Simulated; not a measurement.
Job for the program: R-wB97M-V/def2-TZVPPD on CH2O (SMILES C=O) with ghost functions. Files ending in .json are basis or fitting sets from the Basis Set Exchange.

Input:
```yaml
crystal:
  periodic: [false, false, false]
  atoms:
    - {symbol: C, position_ang: [-0.13199153, 0.18892862, 3.48338115]}
    - {symbol: O, position_ang: [0.76032497, -0.52531378, 3.84807152]}
    - {symbol: H, position_ang: [0.02507181, 1.26036483, 3.25606427]}
    - {symbol: H, position_ang: [-1.16766871, -0.17898070, 3.35553922]}
basis:
  gaussian:
    orbitals: def2-TZVPPD.json
    ghost_atoms:
      - {symbol: C, position_ang: [-0.64136500, -0.46970023, 0.31486281]}
      - {symbol: C, position_ang: [0.20909778, 0.54510305, 0.24642289]}
      - {symbol: H, position_ang: [-0.35363594, -1.42338994, 0.74033070]}
      - {symbol: H, position_ang: [-1.65579124, -0.38897974, -0.05692089]}
      - {symbol: H, position_ang: [-0.07439980, 1.49796306, -0.18426060]}
      - {symbol: H, position_ang: [1.22466678, 0.46001702, 0.61344556]}
hamiltonian:
  xc: {name: wB97M-V}
scf: {lower_state_search: off}
```

Program output:

```
WARN dft: RAYON_NUM_THREADS=2 ignored (pool sized by the plan → 2); use --threads N
Functional definition: wB97M-V
these checks for a lower state are left out or cut short: stability, starts, cluster_reference, orbital_swaps, neighbouring_geometries, increment
integrals: 0.17 GiB planned
996 factors; their error is unknown
integrals: 0.21 GiB planned
347 factors; integrals over basis functions are off by at most 3.2e-5 eV
mean field: 1.62 GiB planned
mean field evaluation 1: about -3113.3424 eV, gradient 3.9e1 eV
mean field evaluation 2: about -3111.4304 eV, gradient 5.3e1 eV
mean field evaluation 4: about -3115.9642 eV, gradient 1.3e0 eV
mean field evaluation 8: about -3115.9664 eV, gradient 3.9e-1 eV
mean field evaluation 16: about -3115.9666 eV, gradient 9.4e-6 eV
mean field -3115.96658264 eV, -114.5096598339 hartree, gradient 9.4e-6 eV, S^2 0.000000; 0 other end points of the search recorded, 0 dependent functions left out
reference -3115.96663202 eV, -114.5096616487 hartree; 8, 8 occupied and 245, 245 virtual orbitals, 996 factors
Total energy: -3115.96663202 eV, -114.5096616487 hartree
Checks for a lower state left out: stability, starts, cluster_reference, orbital_swaps, neighbouring_geometries, increment
```

The run converged.

Cost: very roughly 8 core-seconds.
